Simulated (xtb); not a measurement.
Intended: CH2F2, triplet, at the geometry of the source list (a higher spin typed on purpose: for a closed-shell molecule this is an excited state), GFN2-xTB with ALPB(water) (xtb).

xtb was given this input:
```
$ xtb mol.xyz --gfn 2 --chrg 0 --uhf 2 --alpb water --json

# file mol.xyz
4

F    -1.06630000   -0.74440000   -0.06750000
C    -0.00230000    0.07460000    0.00820000
F     1.10940000   -0.67610000   -0.08880000
H    -0.03250000    0.77310000   -0.83900000
```

Output, abridged:

```
   ID    Z sym.   atoms
    1    9 F      1, 3
    2    6 C      2
    3    1 H      4

           -------------------------------------------------
          |                Calculation Setup                |
           -------------------------------------------------

           -------------------------------------------------
          |                 G F N 2 - x T B                 |
           -------------------------------------------------

      * Solvation model:               ALPB
        Solvent                        water
        Parameter file                 internal GFN2-xTB/ALPB
        Dielectric constant                8.0200E+01
        Reference state                gsolv [1 M gas/solution]
        Free energy shift                  1.0808E-03 Eh       6.7819E-01 kcal/mol
        Temperature                        2.9815E+02 K
        Density                            1.0000E+00 kg/L
        Solvent mass                       1.8000E+01 g/mol
        Interaction kernel             P16
        Born radius scaling (c1)           1.4744E+00
        Born radii integrator          GBOBC
        Born offset                        0.0000E+00 a0       0.0000E+00 AA
        H-bond correction              true
        Ion screening                  false
        Surface tension                    1.0000E-05 Eh       1.5569E+01 dyn/cm
        Grid points                               230 per atom

          ...................................................
          :                      SETUP                      :
          :.................................................:
          :  # basis functions                  13          :
          :  # atomic orbitals                  13          :
          :  # shells                            7          :
          :  # electrons                        19          :
          :  max. iterations                   250          :
          :  Hamiltonian                  GFN2-xTB          :
          :  restarted?                      false          :
          :  GBSA solvation                   true          :
          :  PC potential                    false          :
          :  electronic temp.          300.0000000     K    :
          :  accuracy                    1.0000000          :
          :  -> integral cutoff          0.2500000E+02      :
          :  -> integral neglect         0.1000000E-07      :
          :  -> SCF convergence          0.1000000E-05 Eh   :
[...]
         :: total energy             -12.019312876488 Eh    ::
[...]
        10        1.0000           -0.3931866             -10.6992 (HOMO)
        11                          0.0638554               1.7376 (LUMO)
        12                          0.0882356               2.4010
        13                          0.1419443               3.8625
      -------------------------------------------------------------
                  HL-Gap            0.4570420 Eh           12.4367 eV
             Fermi-level           -0.3088181 Eh           -8.4034 eV

     #   Z          covCN         q      C6AA      α(0)
     1   9 F        0.785    -0.180    11.026     3.922
     2   6 C        2.491     0.212    23.685     7.948
     3   9 F        0.785    -0.180    11.027     3.922
     4   1 H        0.923     0.147     1.415     1.860

 Mol. C6AA /au·bohr⁶  :        158.084814
 Mol. C8AA /au·bohr⁸  :       3274.197232
 Mol. α(0) /au        :         17.652764

Wiberg/Mayer (AO) data.
largest (>0.10) Wiberg bond orders for each atom

 ---------------------------------------------------------------------------
     #   Z sym  total        # sym  WBO       # sym  WBO       # sym  WBO
 ---------------------------------------------------------------------------
     1   9 F    1.178 --     2 C    1.091
     2   6 C    3.125 --     1 F    1.091     3 F    1.091     4 H    0.943
     3   9 F    1.177 --     2 C    1.091
     4   1 H    0.977 --     2 C    0.943
 ---------------------------------------------------------------------------

Topologies differ in total number of bonds
Writing topology from bond orders to xtbtopo.mol

molecular dipole:
                 x           y           z       tot (Debye)
 q only:       -0.025       0.726      -0.176
   full:       -0.025       0.692      -0.271       1.890
molecular quadrupole (traceless):
                xx          xy          yy          xz          yz          zz
 q only:       -1.532      -0.062       0.247       0.047      -0.615       1.285
  q+dip:       -2.941      -0.109       0.172       0.092      -1.156       2.769
   full:       -2.556      -0.091       0.065       0.078      -0.916       2.491

           -------------------------------------------------
          | TOTAL ENERGY              -12.019312876488 Eh   |
          | GRADIENT NORM               0.036269082128 Eh/α |
          | HOMO-LUMO GAP              12.436745636473 eV   |
           -------------------------------------------------

normal termination of xtb
```

Why isn't this the intended calculation, and what should change?

The line of atom 4 (H) was lost. That leaves CHF2 with 19 valence electrons, an odd count that cannot form a triplet: despite `--uhf 2`, xtb ran the doublet radical (one singly occupied orbital). The run ends without an error, but with the wrong result: -12.01931 Eh against -12.07424 Eh for the correct input (34.47 kcal/mol). Signs: gap 12.44 eV in place of 0.48 eV; gradient norm 0.036 Eh/bohr in place of 0.919 Eh/bohr. Mend: put the missing hydrogen line back.
```diff
 # file mol.xyz
-4
+5
+H     -0.00830000     0.57280000     0.98710000
```
